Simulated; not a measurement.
**Scan of HCSi, quartet**

Starting geometry (PBE0/def2-TZVP stationary point for this spin, not checked as a minimum):

```yaml
atoms:
  - { symbol: Si, position_ang: [0.0000, 0.0326, 0.6172] }
  - { symbol: C, position_ang: [0.0000, -0.1270, -1.2686] }
  - { symbol: H, position_ang: [0.0000, 0.6065, -2.0825] }
```

From there H3 moves along the line of the two atoms named below, all else staying in place; atoms are numbered as listed. Energies are in kcal/mol, counted from the starting geometry at the same level.

Basis 6-31G. Correlated methods freeze the noble-gas cores. Prefix R: restricted or restricted open-shell reference; prefix U: unrestricted.

Unrestricted rows (U) aren't spin-pure: their determinants' ⟨S²⟩ exceeds S(S+1) by up to 0.72, so they mix in states of higher spin. HF rows are the lowest solutions found. Coupled cluster chose its determinant by trial CCSD, here up to 0.23 eV above the lowest Hartree–Fock solution of its kind, and MP2 stands on that determinant too.

Full CI is exact within this basis and frozen core; it isn't the basis-set limit. The frozen core follows each run's orbitals, which can shift R against U totals by a few meV.

```json
{"distance C2-H3 (Å)": "0.862", "full CI": "37.0", "unpaired electrons (full CI)": "3.04", "error RHF": "-4.2", "error UMP2": "-1.2", "error UCCSD(T)": "-0.1", "error BCCD(T)": "-0.1", "error UCCSDT": "0.0", "error UCCSDT(Q)": "0.0"}
{"distance C2-H3 (Å)": "0.983", "full CI": "7.1", "unpaired electrons (full CI)": "3.04", "error RHF": "-2.0", "error UMP2": "-0.7", "error UCCSD(T)": "0.0", "error BCCD(T)": "0.0", "error UCCSDT": "0.0", "error UCCSDT(Q)": "0.0"}
{"distance C2-H3 (Å)": "1.096", "full CI": "0.0", "unpaired electrons (full CI)": "3.05", "error RHF": "0.0", "error UMP2": "0.0", "error UCCSD(T)": "0.0", "error BCCD(T)": "0.0", "error UCCSDT": "0.0", "error UCCSDT(Q)": "0.0"}
{"distance C2-H3 (Å)": "1.175", "full CI": "1.5", "unpaired electrons (full CI)": "3.05", "error RHF": "1.5", "error UMP2": "0.6", "error UCCSD(T)": "0.0", "error BCCD(T)": "0.0", "error UCCSDT": "0.0", "error UCCSDT(Q)": "0.0"}
{"distance C2-H3 (Å)": "1.322", "full CI": "10.9", "unpaired electrons (full CI)": "3.06", "error RHF": "4.6", "error UMP2": "2.1", "error UCCSD(T)": "0.1", "error BCCD(T)": "0.1", "error UCCSDT": "0.0", "error UCCSDT(Q)": "0.0"}
{"distance C2-H3 (Å)": "1.530", "full CI": "28.9", "unpaired electrons (full CI)": "3.09", "error RHF": "10.1", "error UMP2": "6.2", "error UCCSD(T)": "0.5", "error BCCD(T)": "0.4", "error UCCSDT": "0.1", "error UCCSDT(Q)": "0.0"}
{"distance C2-H3 (Å)": "1.780", "full CI": "47.4", "unpaired electrons (full CI)": "3.19", "error RHF": "19.4", "error UMP2": "14.5", "error UCCSD(T)": "0.8", "error BCCD(T)": "0.9", "error UCCSDT": "0.2", "error UCCSDT(Q)": "0.0"}
{"distance C2-H3 (Å)": "2.025", "full CI": "57.4", "unpaired electrons (full CI)": "3.32", "error RHF": "29.8", "error UMP2": "17.0", "error UCCSD(T)": "1.1", "error BCCD(T)": "1.7*", "error UCCSDT": "0.4", "error UCCSDT(Q)": "-0.2"}
{"distance C2-H3 (Å)": "2.441", "full CI": "56.9", "unpaired electrons (full CI)": "3.29", "error RHF": "28.8", "error UMP2": "14.2", "error UCCSD(T)": "1.8", "error BCCD(T)": "1.6*", "error UCCSDT": "0.9", "error UCCSDT(Q)": "0.3"}
{"distance C2-H3 (Å)": "2.895", "full CI": "54.7", "unpaired electrons (full CI)": "3.29", "error RHF": "29.1", "error UMP2": "12.9", "error UCCSD(T)": "1.7", "error BCCD(T)": "1.5", "error UCCSDT": "0.8", "error UCCSDT(Q)": "0.3"}
{"distance C2-H3 (Å)": "3.752", "full CI": "53.9", "unpaired electrons (full CI)": "3.29", "error RHF": "29.1", "error UMP2": "12.5", "error UCCSD(T)": "1.6", "error BCCD(T)": "1.4", "error UCCSDT": "0.8", "error UCCSDT(Q)": "0.3"}
```

An asterisk marks runs whose energy the program itself flagged as in doubt.

Unpaired electrons are Σ n²(2−n)² over natural occupations. Errors are those of relative energies. In total energy the starting point itself misses full CI by: RHF 67.2, UMP2 17.0, UCCSD(T) 0.6, BCCD(T) 0.6, UCCSDT 0.1, UCCSDT(Q) 0.0 kcal/mol.

Spread of the error over the points with a reference, to 3.752 Å (largest less smallest): UCCSDT(Q) 0.5, UCCSDT 0.9, BCCD(T) 1.8, UCCSD(T) 1.9, UMP2 18.3, RHF 34.0 kcal/mol.

Going outwards, the relative energy of UCCSD(T) first misses by more than 1.0 kcal/mol at 2.025 Å.

Going outwards, the relative energy of BCCD(T) first misses by more than 1.0 kcal/mol at 2.025 Å.

Timing: 253 timed runs behind this (inputs of 3 atoms) needed 0.21 s to 2.3 min of wall time each (median 2.4 s), on one thread of Arm Neoverse V2. Among them: PBE0/6-31G (11 runs), 0.51 to 2.4 s each; BCCD(T)/6-31G (11 runs), 0.93 to 3.2 s each; CCSD(T)/6-31G (22 runs), 0.82 to 3.6 s each; PBE/6-31G (11 runs), 1.4 to 3.2 s each; CCSDT(Q)/6-31G (22 runs), 2.5 to 6.5 s each; CCSDTQ/6-31G (11 runs), 25 to 43 s each. Launch command: `dft run in.yaml --threads 1 --pin off --events-out ev --progress --plain --max-ram 2393MiB`. The times give a sense of scale, and aren't a controlled comparison. The hosts were shared with other jobs. The program was a development build.
